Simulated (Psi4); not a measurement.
# AlH2O (SMILES [O][AlH2]), step by step, part 2 of 2

Psi4 1.11.

## 3. The harmonic vibrations at U-wB97X-D/def2-SVP (density fitting) (run 2)

The input, input.dat:

```
memory 1600 MB

molecule system {
  0 2
  O
  Al 1 r2
  H 2 r3 1 a3
  H 2 r4 3 a4 1 d4

  r2 = 1.739825
  r3 = 1.578102
  a3 = 116.04736
  r4 = 1.578101
  a4 = 127.90483
  d4 = -179.97527
}

set {
  reference                  uks
  t                          900.0
  rotational_symmetry_number 2
}

e, wfn = frequencies("wb97x-d/def2-SVP", return_wfn=True)
```

Run with:

```bash
$ psi4 input.dat output.dat -n 1
```

output.dat:

```text
Psi4 1.11 release

         ----------------------------------------------------------
                                   FINDIF
         ----------------------------------------------------------

  Using finite-differences of gradients to determine vibrational frequencies and
  normal modes. Resulting frequencies are only valid at stationary points.
    Generating geometries for use with 3-point formula.
    Displacement size will be 5.00e-03.
    Number of atoms is 4.
    Number of irreps is 1.
    Number of SALCs is 9.
    Translations projected? 1. Rotations projected? 0.
    Index of SALCs per irrep:
      1 :  0  1  2  3  4  5  6  7  8
    Number of SALCs per irrep:
      Irrep 1: 9
    Number of geometries (including reference) is 19.
    Number of displacements per irrep:
      Irrep 1: 18
 19 displacements needed ...

  //>>>>>>>>>>>>>>>>>>>>>>>>>>>>>>>>>>>//
  //    FiniteDifference Computations  //
  //<<<<<<<<<<<<<<<<<<<<<<<<<<<<<<<<<<<//

    -----------------------------------------------------------------------
                               Psi4 1.11 release

    h
    h
    h

    -----------------------------------------------------------------------

    Memory:     1.5 GiB
    Threads:    1
                ecpint, einsums, f̶o̶r̶t̶e̶, gauxc, gcp, g̶d̶m̶a̶, geometric, g̶p̶u̶_̶d̶f̶c̶c̶,
                i̶n̶t̶e̶g̶r̶a̶t̶o̶r̶x̶x̶, i̶p̶i̶, libefp, m̶d̶i̶, m̶p̶2̶d̶, m̶r̶c̶c̶, ooo,
                o̶p̶e̶n̶f̶e̶r̶m̶i̶o̶n̶p̶s̶i̶4̶, pcmsolver, p̶s̶i̶4̶f̶o̶c̶k̶c̶i̶, p̶s̶i̶x̶a̶s̶,
                p̶y̶e̶i̶n̶s̶u̶m̶s̶, r̶e̶s̶p̶, s̶i̶m̶i̶n̶t̶, s̶n̶s̶m̶p̶2̶,
                v̶2̶r̶d̶m̶_̶c̶a̶s̶s̶c̶f̶

gradient() will perform analytic gradient computation.

   => Loading Basis Set <=

    Name: DEF2-SVP
    Role: ORBITAL
    Keyword: BASIS

   => WB97X-D: Empirical Dispersion <=

    Chai and Head-Gordon Dispersion Correction

        s6 =       1.000000

         ---------------------------------------------------------
                                   SCF
                              UKS Reference
                        1 Threads,   1525 MiB Core
         ---------------------------------------------------------

  ==> Geometry <==

    Molecular point group: c1
    Full point group: C1

    Geometry (in Bohr), charge = 0, multiplicity = 2:

       Center              X                  Y                   Z               Mass
    ------------   -----------------  -----------------  -----------------  -----------------
         O           -0.000022749862     0.000000270571    -2.177633137248    15.994914619570
         AL          -0.000022749862     0.000000270571     1.110159618976    26.981538530000
         H           -0.000022749862    -2.679284362411     2.419676650361     1.007825032230
         H            0.000992867026     2.679272824520     2.419696666636     1.007825032230

  Running in c1 symmetry.

  Rotational constants: A =      4.16048  B =      0.49791  C =      0.44469 [cm^-1]
  Rotational constants: A = 124728.01753  B =  14927.03802  C =  13331.56085 [MHz]
  Nuclear repulsion =   43.544145692249430

  Charge       = 0
  Multiplicity = 2
  Electrons    = 23
  Nalpha       = 12
  Nbeta        = 11

  ==> Algorithm <==

  SCF Algorithm Type is DF.
  DIIS enabled.
  MOM disabled.
  Fractional occupation disabled.
  Guess Type is SAD.
  Energy threshold   = 1.00e-08
  Density threshold  = 1.00e-08
  Integral threshold = 1.00e-12

  ==> Primary Basis <==

  Basis Set: DEF2-SVP
    Blend: DEF2-SVP
    Number of shells: 20
    Number of basis functions: 42
    Number of Cartesian functions: 44
    Spherical Harmonics?: true
    Max angular momentum: 2

  ==> DFT Potential <==

   => LibXC <=

    Version 7.1.2

   => Composite Functional: WB97X-D <=

    wB97X-D Hyb-GGA Exchange-Correlation Functional

    Deriv               =              1
    GGA                 =           TRUE
    Meta                =          FALSE

    Exchange Hybrid     =           TRUE
    MP2 Hybrid          =          FALSE

   => Exchange-Correlation Functionals <=

    1.0000   wB97X-D range-separated functional

   => Exact (HF) Exchange <=

    0.7780            HF,LR [omega = 0.2000]
    0.2220               HF

   => LibXC Density Thresholds  <==

    XC_HYB_GGA_XC_WB97X_D:  1.00E-14

   => Molecular Quadrature <=

    Radial Scheme          =       TREUTLER
    Pruning Scheme         =           NONE
    Nuclear Scheme         =       TREUTLER

    Blocking Scheme        =         OCTREE
    BS radius alpha        =              1
    Pruning alpha          =              1
    Radial Points          =             75
    Spherical Points       =            302
    Total Points           =          87687
    Total Blocks           =            711
    Max Points             =            256
    Max Functions          =             42
    Weights Tolerance      =       1.00E-15

   => Loading Basis Set <=

    Name: (DEF2-SVP AUX)
    Role: JKFIT
    Keyword: DF_BASIS_SCF

  ==> Integral Setup <==

  DFHelper Memory: AOs need 0.010 GiB; user supplied 1.025 GiB.
  SCF_SUBTYPE=INCORE selected. In-core MEM_DF algorithm will be used.
  Using in-core AOs.

  ==> MemDFJK: Density-Fitted J/K Matrices <==

    J tasked:                   Yes
    K tasked:                   Yes
    wK tasked:                  Yes
    Omega:                2.000E-01
    Memory [MiB]:              1049
    Algorithm:                 Core
    Schwarz Cutoff:           1E-12
    Mask sparsity (%):       0.1134
    Fitting Condition:        1E-10

   => Auxiliary Basis Set <=

[... 43 lines left out ...]
   @DF-UKS iter  13:  -318.62480376484240   -5.83213e-11   2.97166e-08 DIIS
[... 66 lines left out ...]
    VV10 Nonlocal Energy =                  0.0000000000000000
[... 203 lines left out ...]
   @DF-UKS iter   7:  -318.62473445087454   -4.16956e-04   1.10353e-04 DIIS/ADIIS
[... 29 lines left out ...]
  @DF-UKS Final Energy:  -318.62480376701234
[... 174 lines left out ...]
   @DF-UKS iter   1:  -318.20683675790428   -5.00177e-01   1.97535e-02 DIIS/ADIIS
[... 22 lines left out ...]
   @Spin Contamination Metric:   4.409107603E-03
[... 47 lines left out ...]
 Dipole Y            :          0.0000109           -0.0000059            0.0000050
[... 148 lines left out ...]
   @DF-UKS iter  10:  -318.62480374650653   -3.14170e-07   2.03239e-06 DIIS
[... 32 lines left out ...]
    Nuclear Repulsion Energy =             43.5441421154661654
[... 171 lines left out ...]
   @DF-UKS iter   2:  -314.66645905016526    3.54038e+00   5.20385e-02 DIIS/ADIIS
[... 14 lines left out ...]
  Energy and wave function converged.
[... 55 lines left out ...]
 Dipole X            :         -0.0008293            0.0004924           -0.0003370
[... 148 lines left out ...]
   @DF-UKS iter   9:  -318.62480320170204   -1.68281e-06   1.56596e-05 DIIS
[... 32 lines left out ...]
    One-Electron Energy =                -528.3237617080575319
[... 155 lines left out ...]
   @DF-UKS iter   4:  -318.60136031255030   -7.27590e-02   3.72478e-03 DIIS/ADIIS
[... 22 lines left out ...]
   @S   Expected:                5.000000000E-01
[... 161 lines left out ...]
    Weights Tolerance      =       1.00E-15
[... 34 lines left out ...]
   @DF-UKS iter  13:  -318.62480355418950   -5.89466e-11   2.97169e-08 DIIS
[... 32 lines left out ...]
    VV10 Nonlocal Energy =                  0.0000000000000000
[... 171 lines left out ...]
   @DF-UKS iter   7:  -318.62473432559017   -4.16959e-04   1.10353e-04 DIIS/ADIIS
[... 29 lines left out ...]
  @DF-UKS Final Energy:  -318.62480364225098
[... 174 lines left out ...]
   @DF-UKS iter   1:  -318.20683037597269   -5.00171e-01   1.97536e-02 DIIS/ADIIS
[... 14 lines left out ...]
   @DF-UKS iter  16:  -318.62480223843147   -1.84173e-11   6.98477e-09 DIIS
[... 32 lines left out ...]
    Total Energy =                       -318.6248022384314709
[... 171 lines left out ...]
   @DF-UKS iter   8:  -318.62480021228413   -6.70679e-05   2.25474e-05 DIIS
[... 23 lines left out ...]
    Final Occupation by Irrep:
[... 180 lines left out ...]
   @DF-UKS iter SAD:  -317.70642762754801   -3.17706e+02   0.00000e+00
[... 14 lines left out ...]
  Energy and wave function converged.
[... 55 lines left out ...]
 Dipole X            :         -0.0008292            0.0004924           -0.0003369
[... 148 lines left out ...]
   @DF-UKS iter   9:  -318.62480428021524   -1.65531e-06   1.56637e-05 DIIS
[... 32 lines left out ...]
    One-Electron Energy =                -528.3645355872724849
[... 155 lines left out ...]
   @DF-UKS iter   4:  -318.60135408422263   -7.27745e-02   3.72503e-03 DIIS/ADIIS
[... 22 lines left out ...]
   @S   Expected:                5.000000000E-01
[... 161 lines left out ...]
    Weights Tolerance      =       1.00E-15
[... 34 lines left out ...]
   @DF-UKS iter  13:  -318.62480377033620   -5.87193e-11   2.97168e-08 DIIS
[... 32 lines left out ...]
    VV10 Nonlocal Energy =                  0.0000000000000000
[... 171 lines left out ...]
   @DF-UKS iter   7:  -318.62473288450548   -4.19150e-04   1.10318e-04 DIIS/ADIIS
[... 29 lines left out ...]
  @DF-UKS Final Energy:  -318.62480225294104
[... 158 lines left out ...]
   @DF-UKS iter   2:  -314.67501856863362    3.53227e+00   5.19856e-02 DIIS/ADIIS
[... 22 lines left out ...]
   @S^2 Expected:                7.500000000E-01
[... 47 lines left out ...]
 Dipole Z            :         -1.2014600            1.8503833            0.6489233
[... 148 lines left out ...]
   @DF-UKS iter  11:  -318.62480334984861   -1.46906e-08   3.70427e-07 DIIS
[... 32 lines left out ...]
    DFT Exchange-Correlation Energy =     -19.9479089040159252
[... 155 lines left out ...]
   @DF-UKS iter   6:  -318.62431699451975   -3.71722e-03   3.65737e-04 DIIS/ADIIS
[... 57 lines left out ...]
    Final Occupation by Irrep:
[... 124 lines left out ...]
  projected mass-weighted Hessian: Symmetric? True   Hermitian? True   Lin Dep Dim?  6 (6)
[... 9 lines left out ...]
  Vibration                       7                   8                   9
  Freq [cm^-1]                 414.4764            605.9172            722.0565
  Irrep                           A                   A                   A
  Reduced mass [u]              1.2212              1.1673              1.2559
  Force const [mDyne/A]         0.1236              0.2525              0.3858
  Turning point v=0 [a0]        0.4877              0.4126              0.3644
  RMS dev v=0 [a0 u^1/2]        0.3811              0.3152              0.2887
  IR activ [km/mol]            105.9892            268.2687            97.4403
  Char temp [K]                596.3392            871.7800           1038.8785
  ----------------------------------------------------------------------------------
      1   O                0.00  0.08 -0.00    0.04 -0.00  0.00   -0.00  0.00 -0.12
      2   AL              -0.00 -0.07  0.00   -0.07  0.00  0.00   -0.00  0.00  0.03
      3   H                0.00  0.26  0.65    0.70 -0.00 -0.00    0.00  0.29  0.64
      4   H                0.00  0.26 -0.65    0.70 -0.00 -0.00    0.00 -0.29  0.64

  Vibration                       10                  11                  12
  Freq [cm^-1]                 825.3556           1972.9647           1984.7023
  Irrep                           A                   A                   A
  Reduced mass [u]              4.5478              1.0214              1.0643
  Force const [mDyne/A]         1.8253              2.3426              2.4699
  Turning point v=0 [a0]        0.1791              0.2444              0.2387
  RMS dev v=0 [a0 u^1/2]        0.2701              0.1747              0.1742
  IR activ [km/mol]            124.2627            28.0682             206.2425
  Char temp [K]               1187.5029           2838.6569           2855.5447
  ----------------------------------------------------------------------------------
      1   O               -0.00  0.00  0.36    0.00 -0.00 -0.00   -0.00 -0.00  0.00
      2   AL              -0.00 -0.00 -0.25    0.00  0.00  0.02   -0.00 -0.05 -0.00
      3   H                0.00  0.37  0.52    0.00  0.64 -0.30   -0.00  0.63 -0.32
      4   H               -0.00 -0.37  0.52   -0.00 -0.64 -0.30    0.00  0.63  0.32

  ==> Thermochemistry Components <==

  Entropy, S
    Electronic S                             1.377 [cal/(mol K)]        5.763 [J/(mol K)]       0.00219507 [mEh/K] (multiplicity = 2)
    Translational S                         42.826 [cal/(mol K)]      179.184 [J/(mol K)]       0.06824745 [mEh/K] (mol. weight = 44.9921 [u], P = 101325.00 [Pa])
    Rotational S                            22.015 [cal/(mol K)]       92.109 [J/(mol K)]       0.03508242 [mEh/K] (symmetry no. = 2)
    Vibrational S                            9.078 [cal/(mol K)]       37.980 [J/(mol K)]       0.01446597 [mEh/K]
  Total S                                   75.295 [cal/(mol K)]      315.036 [J/(mol K)]       0.11999090 [mEh/K]
  Correction S                               0.000 [cal/(mol K)]        0.000 [J/(mol K)]       0.00000000 [mEh/K]

  Constant volume heat capacity, Cv
    Electronic Cv                            0.000 [cal/(mol K)]        0.000 [J/(mol K)]       0.00000000 [mEh/K]
    Translational Cv                         2.981 [cal/(mol K)]       12.472 [J/(mol K)]       0.00475022 [mEh/K]
    Rotational Cv                            2.981 [cal/(mol K)]       12.472 [J/(mol K)]       0.00475022 [mEh/K]
    Vibrational Cv                           9.091 [cal/(mol K)]       38.037 [J/(mol K)]       0.01448770 [mEh/K]
  Total Cv                                  15.053 [cal/(mol K)]       62.981 [J/(mol K)]       0.02398813 [mEh/K]
  Correction Cv                              0.000 [cal/(mol K)]        0.000 [J/(mol K)]       0.00000000 [mEh/K]

  Constant pressure heat capacity, Cp
    Electronic Cp                            0.000 [cal/(mol K)]        0.000 [J/(mol K)]       0.00000000 [mEh/K]
    Translational Cp                         4.968 [cal/(mol K)]       20.786 [J/(mol K)]       0.00791703 [mEh/K]
    Rotational Cp                            2.981 [cal/(mol K)]       12.472 [J/(mol K)]       0.00475022 [mEh/K]
    Vibrational Cp                           9.091 [cal/(mol K)]       38.037 [J/(mol K)]       0.01448770 [mEh/K]
  Total Cp                                  17.040 [cal/(mol K)]       71.295 [J/(mol K)]       0.02715494 [mEh/K]
  Correction Cp                              0.000 [cal/(mol K)]        0.000 [J/(mol K)]       0.00000000 [mEh/K]

  ==> Thermochemistry Energy Analysis <==

  Raw electronic energy, E_e
  Total E_e, Electronic energy at well bottom                                          -318.62480376 [Eh]

  Zero-point vibrational energy, ZPVE = Sum_i omega_i / 2,  E_0 = E_e + ZPVE
    Vibrational ZPVE                         9.329 [kcal/mol]       39.031 [kJ/mol]       0.01486612 [Eh]        3262.736 [cm^-1]
  Correction ZPVE to E_e                     9.329 [kcal/mol]       39.031 [kJ/mol]       0.01486612 [Eh]        3262.736 [cm^-1]
  Total E_0, Enthalpy at 0 [K]                                                         -318.60993764 [Eh]
  *** Absolute enthalpy, not an enthalpy of formation ***

  Thermal (internal) energy, E (includes ZPVE and finite-temperature corrections)
    Electronic contrib to E beyond E_e       0.000 [kcal/mol]        0.000 [kJ/mol]       0.00000000 [Eh]
    Translational contrib to E               2.683 [kcal/mol]       11.225 [kJ/mol]       0.00427519 [Eh]
    Rotational contrib to E                  2.683 [kcal/mol]       11.225 [kJ/mol]       0.00427519 [Eh]
    Vibrational contrib to E                13.960 [kcal/mol]       58.411 [kJ/mol]       0.02224742 [Eh]
  Correction E                              19.326 [kcal/mol]       80.860 [kJ/mol]       0.03079781 [Eh]
  Total E, Thermal (internal) energy at  900.00 [K]                                    -318.59400596 [Eh]

  Enthalpy, H_trans = E_trans + k_B * T = E_trans + P * V
    Electronic contrib to H beyond E_e       0.000 [kcal/mol]        0.000 [kJ/mol]       0.00000000 [Eh]
    Translational contrib to H               4.471 [kcal/mol]       18.708 [kJ/mol]       0.00712532 [Eh]
    Rotational contrib to H                  2.683 [kcal/mol]       11.225 [kJ/mol]       0.00427519 [Eh]
    Vibrational contrib to H                13.960 [kcal/mol]       58.411 [kJ/mol]       0.02224742 [Eh]
  Correction H                              21.114 [kcal/mol]       88.343 [kJ/mol]       0.03364794 [Eh]
  Total H, Enthalpy at  900.00 [K]                                                     -318.59115583 [Eh]
  *** Absolute enthalpy, not an enthalpy of formation ***

  Gibbs free energy, G = H - T * S
    Electronic contrib to G beyond E_e      -1.240 [kcal/mol]       -5.187 [kJ/mol]      -0.00197556 [Eh]
    Translational contrib to G             -34.072 [kcal/mol]     -142.558 [kJ/mol]      -0.05429738 [Eh]
    Rotational contrib to G                -17.130 [kcal/mol]      -71.673 [kJ/mol]      -0.02729898 [Eh]
    Vibrational contrib to G                 5.791 [kcal/mol]       24.228 [kJ/mol]       0.00922805 [Eh]
  Correction G                             -46.651 [kcal/mol]     -195.190 [kJ/mol]      -0.07434387 [Eh]
  Total G, Gibbs energy at  900.00 [K]                                                 -318.69914764 [Eh]
  *** Absolute Gibbs energy, not a free energy of formation ***

    Psi4 run time: 0:00:45.96

[set-up sections that repeat, and orbital energies of the middle runs, are left out above]
```

Standard output:

```text
Warning: used thermodynamics relations inappropriate for low-frequency modes: ['414.4764' '605.9172']
```

Run time: 47 s. Hardware: 1 thread of AMD EPYC 9R45 (Zen 5), shared host; peak memory 0.33 GiB.

## 4. Outcome

What follows sums up all 2 parts.

| quantity | value |
| --- | --- |
| run 1, U-wB97X-D/def2-SVP: total energy at the end | -318.62480 Eh |
| run 1, U-wB97X-D/def2-SVP: dipole moment | 1.65 D |
| run 1, U-wB97X-D/def2-SVP: HOMO energy (highest over α and β) | -10.79 eV |
| run 1, U-wB97X-D/def2-SVP: LUMO energy (lowest over α and β) | -2.23 eV |
| run 1, U-wB97X-D/def2-SVP: dispersion energy | -1.08 kJ/mol |
| run 1, U-wB97X-D/def2-SVP: ⟨S²⟩ | 0.754 |
| run 2, U-wB97X-D/def2-SVP: lowest harmonic wavenumber | 414 cm⁻¹ |
| run 2, U-wB97X-D/def2-SVP: highest harmonic wavenumber | 1985 cm⁻¹ |
| run 2, U-wB97X-D/def2-SVP: zero-point energy | 39.0 kJ/mol |
| run 2, U-wB97X-D/def2-SVP: ideal-gas entropy at 900 K (symmetry number 2 as used) | 75.3 cal/(mol K) |

**Reading.** The optimisation (run 1, U-wB97X-D/def2-SVP) took 5 steps and changed the energy by -0.002 eV. All 6 modes (run 2, U-wB97X-D/def2-SVP) are real, so the shape is a minimum at this level.
